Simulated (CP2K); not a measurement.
# AlSiNH8 (SMILES [AlH3-][NH2+][SiH3]): revPBE-D3(BJ)/TZV2P-MOLOPT-PBE-GTH (core potential)

Aim: the energy change on altering one bond length of AlSiNH8 at revPBE-D3(BJ)/TZV2P-MOLOPT-PBE-GTH (core potential), from 2 runs. 

The calculation is run with CP2K 2026.2.

## (1) Starting point

AlSiNH8: 11 atoms, total charge 0, spin state singlet. As SMILES, `[AlH3-][NH2+][SiH3]`. The shape is that of a PBE0-D4/def2-TZVP optimisation.

Bond lengths: Al1–N2 2.069 Å, N2–Si3 1.792 Å, Al1–H4 1.609 Å, Al1–H5 1.602 Å, Al1–H6 1.601 Å, N2–H7 1.016 Å, N2–H8 1.016 Å, Si3–H9 1.487 Å, Si3–H10 1.476 Å, Si3–H11 1.475 Å. Some angles: Al1–N2–Si3 109.4°, Al1–N2–H7 107.3°, Al1–N2–H8 107.7°, Si3–N2–H7 112.7°, Si3–N2–H8 112.4°, N2–Al1–H4 97.1°, N2–Al1–H5 100.0°, N2–Al1–H6 101.1°, N2–Si3–H9 108.4°, N2–Si3–H10 107.2°.

## (2) The energy at revPBE-D3(BJ)/TZV2P-MOLOPT-PBE-GTH (core potential)

Contents of mol.inp:

```
&GLOBAL
 PROJECT_NAME mol
 RUN_TYPE ENERGY
 PRINT_LEVEL MEDIUM
&END GLOBAL

&FORCE_EVAL
 METHOD Quickstep
 &DFT
  BASIS_SET_FILE_NAME BASIS_MOLOPT_UZH
  POTENTIAL_FILE_NAME POTENTIAL_UZH
  ! Quickstep
  &QS
   METHOD GPW
   EPS_DEFAULT 1.0E-10
  &END QS
  &MGRID
   CUTOFF 400
   REL_CUTOFF 50
   NGRIDS 4
  &END MGRID
  ! cluster boundary conditions
  &POISSON
   PERIODIC NONE
   POISSON_SOLVER MULTIPOLE
  &END POISSON
  ! self-consistent field
  &SCF
   SCF_GUESS ATOMIC
   EPS_SCF 1.0E-06
   MAX_SCF 100
   ADDED_MOS 5
   &DIAGONALIZATION
    ALGORITHM STANDARD
   &END DIAGONALIZATION
   &MIXING
    METHOD PULAY_MIXING
    ALPHA 0.4
    NBUFFER 4
   &END MIXING
  &END SCF
  &XC
   &XC_FUNCTIONAL
    &PBE
     PARAMETRIZATION REVPBE
    &END PBE
   &END XC_FUNCTIONAL
   &VDW_POTENTIAL
    POTENTIAL_TYPE PAIR_POTENTIAL
    &PAIR_POTENTIAL
     TYPE DFTD3(BJ)
     PARAMETER_FILE_NAME dftd3.dat
     REFERENCE_FUNCTIONAL revPBE
     R_CUTOFF 15
    &END PAIR_POTENTIAL
   &END VDW_POTENTIAL
  &END XC
  &PRINT
   &MOMENTS
    PERIODIC F
    REFERENCE COM
    MAX_MOMENT 1
   &END MOMENTS
   &MO ON
    ENERGIES T
    OCCUPATION_NUMBERS T
    NDIGITS 6
    &EACH
     QS_SCF 0
    &END EACH
    ADD_LAST NUMERIC
   &END MO
   &HIRSHFELD OFF
   &END HIRSHFELD
  &END PRINT
 &END DFT
 ! atoms, cell and kinds
 &SUBSYS
  &CELL
   ABC 11.2 11.7 10.3
   PERIODIC NONE
  &END CELL
  &COORD
   Al     4.991100     6.927150     4.632450
   N      5.862900     5.859550     6.175950
   Si     6.767400     4.467350     5.501850
   H      5.170100     5.807950     3.490850
   H      5.985000     8.181350     4.566550
   H      3.514000     7.151350     5.208150
   H      6.457900     6.502550     6.689950
   H      5.122700     5.571250     6.809150
   H      7.542700     3.833150     6.601550
   H      7.686000     4.999250     4.476550
   H      5.768700     3.518650     4.973150
  &END COORD
  &KIND Al
   BASIS_SET TZV2P-MOLOPT-PBE-GTH-q3
   POTENTIAL GTH-PBE-q3
  &END KIND
  &KIND N
   BASIS_SET TZV2P-MOLOPT-PBE-GTH-q5
   POTENTIAL GTH-PBE-q5
  &END KIND
  &KIND Si
   BASIS_SET TZV2P-MOLOPT-PBE-GTH-q4
   POTENTIAL GTH-PBE-q4
  &END KIND
  &KIND H
   BASIS_SET TZV2P-MOLOPT-PBE-GTH-q1
   POTENTIAL GTH-PBE-q1
  &END KIND
 &END SUBSYS
&END FORCE_EVAL
```

Command:

```
$ OMP_NUM_THREADS=1 cp2k.psmp -i mol.inp -o mol.out
```

The log of the run:

```text
CP2K| version string:                                       CP2K version 2026.2
[...]
 GLOBAL| Method name                                                        CP2K
[...]
 GLOBAL| Run type                                                         ENERGY
[...]
 DFT| Spin restricted Kohn-Sham (RKS) calculation                            RKS
 DFT| Multiplicity                                                             1
[...]
 DFT| Charge                                                                   0
[...]
 FUNCTIONAL| PBE:
[...]
 QS| Method:                                                                 GPW
[...]
 QS| Density cutoff [a.u.]:                                                200.0
[...]
 QS| Relative density cutoff [a.u.]:                                        25.0
[...]
                             - Atoms:                                         11
[...]
                             - Spherical basis functions:                    199
[...]
 Number of electrons:                                                         20
[...]
     1 NoMix/Diag. 0.40E+00    1.5     1.52573527       -20.1336279064 -2.01E+01
[...]
    22 Pulay/Diag. 0.40E+00    1.9     0.00000059       -20.7270172801  2.35E-07
  *** SCF run converged in    22 steps ***
[...]
  Overlap energy of the core charge distribution:               0.00000020840005
  Self energy of the core charge distribution:                -51.99810751245187
  Core Hamiltonian energy:                                     14.72955778731619
  Hartree energy:                                              23.97641553673960
  Exchange-correlation energy:                                 -7.41510944332991
  Dispersion energy:                                           -0.01977385675620
  Total energy:                                               -20.72701728008213
[...]
                     Mulliken Population Analysis
 #  Atom  Element  Kind  Atomic population                           Net charge
       1     Al       1          2.710838                              0.289162
       2     N        2          5.288687                             -0.288687
       3     Si       3          3.496754                              0.503246
       4     H        4          1.177054                             -0.177054
       5     H        4          1.155769                             -0.155769
       6     H        4          1.153099                             -0.153099
       7     H        4          0.898998                              0.101002
       8     H        4          0.898843                              0.101157
       9     H        4          1.094594                             -0.094594
      10     H        4          1.061782                             -0.061782
      11     H        4          1.063582                             -0.063582
 # Total charge                             20.000000                 -0.000000
[...]
  Dipole moment [Debye]
    X=  0.1961440E+01 Y= -0.2469270E+01 Z=  0.3496248E+01  Total=      4.7083213
 ENERGY| Total FORCE_EVAL ( QS ) energy [hartree]            -20.727017280082134
[...]
```

It took 41 s on 1 thread of Arm Neoverse V2, shared host; peak memory 1.4 GiB.

## (3) The distorted shape, same level

Contents of molecule.xyz:

```xyz
11

Al     0.281599     1.031737    -1.201367
N      1.153399    -0.035863     0.342133
Si     2.057899    -1.428063    -0.331967
H      0.460599    -0.087463    -2.342967
H      1.275499     2.285937    -1.267267
H     -2.377200     1.435300    -0.165100
H      1.748399     0.607137     0.856133
H      0.413199    -0.324163     0.975333
H      2.833199    -2.062263     0.767733
H      2.976499    -0.896163    -1.357267
H      1.059199    -2.376763    -0.860667
```

Contents of job.inp:

```
&GLOBAL
  PROJECT job
  RUN_TYPE ENERGY
  PRINT_LEVEL MEDIUM
&END GLOBAL
&FORCE_EVAL
  METHOD QS
  &DFT
    BASIS_SET_FILE_NAME BASIS_MOLOPT_UZH
    POTENTIAL_FILE_NAME POTENTIAL_UZH
    CHARGE 0
    MULTIPLICITY 1
    ! Quickstep
    &QS
      METHOD GPW
      EPS_DEFAULT 1.0E-10
    &END QS
    ! real-space grids
    &MGRID
      CUTOFF 400
      REL_CUTOFF 50
      NGRIDS 4
    &END MGRID
    &POISSON
      PERIODIC NONE
      POISSON_SOLVER MULTIPOLE
    &END POISSON
    &SCF
      SCF_GUESS ATOMIC
      EPS_SCF 1.0E-06
      MAX_SCF 40
      &OT ON
        MINIMIZER CG
        PRECONDITIONER FULL_ALL
      &END OT
      &OUTER_SCF
        EPS_SCF 1.0E-06
        MAX_SCF 5
      &END OUTER_SCF
    &END SCF
    ! exchange and correlation
    &XC
      &XC_FUNCTIONAL
        &PBE
          PARAMETRIZATION REVPBE
        &END PBE
      &END XC_FUNCTIONAL
      &VDW_POTENTIAL
        POTENTIAL_TYPE PAIR_POTENTIAL
        &PAIR_POTENTIAL
          TYPE DFTD3(BJ)
          PARAMETER_FILE_NAME dftd3.dat
          REFERENCE_FUNCTIONAL revPBE
          R_CUTOFF 15
        &END PAIR_POTENTIAL
      &END VDW_POTENTIAL
    &END XC
    ! extra output
    &PRINT
      &MOMENTS
        PERIODIC F
        REFERENCE COM
        MAX_MOMENT 1
      &END MOMENTS
      &MO_CUBES
        NLUMO 3
        NHOMO -1
        WRITE_CUBE F
      &END MO_CUBES
      &HIRSHFELD OFF
      &END HIRSHFELD
    &END PRINT
  &END DFT
  &SUBSYS
    ! box in angstrom
    &CELL
      ABC [angstrom] 12.4 11.7 10.3
      PERIODIC NONE
    &END CELL
    &TOPOLOGY
      COORD_FILE_NAME molecule.xyz
      COORD_FILE_FORMAT XYZ
      &CENTER_COORDINATES
      &END CENTER_COORDINATES
    &END TOPOLOGY
    &KIND Al
      BASIS_SET TZV2P-MOLOPT-PBE-GTH-q3
      POTENTIAL GTH-PBE-q3
    &END KIND
    &KIND N
      BASIS_SET TZV2P-MOLOPT-PBE-GTH-q5
      POTENTIAL GTH-PBE-q5
    &END KIND
    &KIND Si
      BASIS_SET TZV2P-MOLOPT-PBE-GTH-q4
      POTENTIAL GTH-PBE-q4
    &END KIND
    &KIND H
      BASIS_SET TZV2P-MOLOPT-PBE-GTH-q1
      POTENTIAL GTH-PBE-q1
    &END KIND
  &END SUBSYS
&END FORCE_EVAL
```

Command:

```
$ OMP_NUM_THREADS=1 cp2k.psmp -i job.inp > job.out 2>&1
```

The log of the run, shortened:

```text
CP2K| version string:                                       CP2K version 2026.2
[...]
 GLOBAL| Method name                                                        CP2K
[...]
 GLOBAL| Run type                                                         ENERGY
[...]
 DFT| Spin restricted Kohn-Sham (RKS) calculation                            RKS
 DFT| Multiplicity                                                             1
[...]
 DFT| Charge                                                                   0
[...]
 FUNCTIONAL| PBE:
[...]
 QS| Method:                                                                 GPW
[...]
 QS| Density cutoff [a.u.]:                                                200.0
[...]
 QS| Relative density cutoff [a.u.]:                                        25.0
[...]
                             - Atoms:                                         11
[...]
                             - Spherical basis functions:                    199
[...]
 Number of electrons:                                                         20
[...]
     1 OT CG       0.15E+00    1.8     0.12023379       -18.4087647579 -1.84E+01
[...]
    28 OT CG       0.14E+00    1.9     0.00000090       -20.6334027906 -2.70E-10
  *** SCF run converged in    28 steps ***
[...]
  Overlap energy of the core charge distribution:               0.00000020758709
  Self energy of the core charge distribution:                -51.99810751245187
  Core Hamiltonian energy:                                     14.52288939167201
  Hartree energy:                                              24.15828651920162
  Exchange-correlation energy:                                 -7.29710252914214
  Dispersion energy:                                           -0.01936886744786
  Total energy:                                               -20.63340279058114
[...]
                     Mulliken Population Analysis
 #  Atom  Element  Kind  Atomic population                           Net charge
       1     Al       1          2.722228                              0.277772
       2     N        2          5.279921                             -0.279921
       3     Si       3          3.487171                              0.512829
[...]
  Dipole moment [Debye]
    X=  0.4819697E+01 Y= -0.3131929E+01 Z=  0.2598122E+01  Total=      6.3078279
[...]
 HOMO - LUMO gap [eV] :    2.706942
 ENERGY| Total FORCE_EVAL ( QS ) energy [hartree]            -20.633402790581140
[...]
```

It took 86 s on 1 thread of Arm Neoverse V2, shared host; peak memory 1.1 GiB.

## (4) Results

Level: revPBE-D3(BJ)/TZV2P-MOLOPT-PBE-GTH (core potential).

| quantity | value |
| --- | --- |
| first shape: total energy | -20.72702 Eh |
| first shape: dipole moment | 4.71 D |
| first shape: HOMO energy | -6.24 eV |
| first shape: LUMO energy | -1.48 eV |
| first shape: HOMO–LUMO gap | 4.75 eV |
| first shape: dispersion energy | -51.92 kJ/mol |
| distorted shape: total energy | -20.63340 Eh |
| distorted shape: dipole moment | 6.31 D |
| distorted shape: HOMO energy | -4.64 eV |
| distorted shape: LUMO energy | -1.94 eV |
| distorted shape: HOMO–LUMO gap | 2.71 eV |
| distorted shape: dispersion energy | -50.85 kJ/mol |
| energy change with the Al1–H6 bond stretched from 1.601 to 2.882 Å | 2.547 eV |

**Reading.** With the Al1–H6 bond stretched from 1.601 to 2.882 Å the energy rises by 2.55 eV (246 kJ/mol). The first shape isn't relaxed at this level, so the change isn't measured from a minimum.
